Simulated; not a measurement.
We consider hcp Re, described by PBE (plane waves, PAW).

A perfect cell of 2 atoms has -21736.1602 eV. A cell of 36 sites with one atom taken out, atoms relaxed at the host's volume, has -380379.3090 eV. Energies are extrapolated to zero smearing.

Defect cell: Numerical settings: plane-wave cutoff 500 eV, 5×5×5 k mesh, Fermi–Dirac smearing 0.1 eV, cell of 36 sites, scalar-relativistic PAW data made under PBE.

Perfect cell: Settings: plane-wave cutoff 500 eV, 15×15×10 k mesh (along the axes of the cell as run), Fermi–Dirac smearing 0.1 eV, scalar-relativistic PAW data made under PBE.

Question: Work out the vacancy formation energy, and the share of vacant sites at 2750 K if the formation entropy is left out.

Answer: E_f = E(35) − 35 × E_bulk per atom = -380379.3090 − 35 × (-21736.1602/2) = 3.49 eV. With k_B T = 0.23698 eV, exp(−3.49/0.23698) = 4e-07. Before relaxation the value is 3.58 eV.

The cell is finite, so the vacancy feels its images.

Note: energies are extrapolated to zero smearing, and mesh and cell size move such values by some hundredths of an eV or more.

The program is a code for electronic structure.
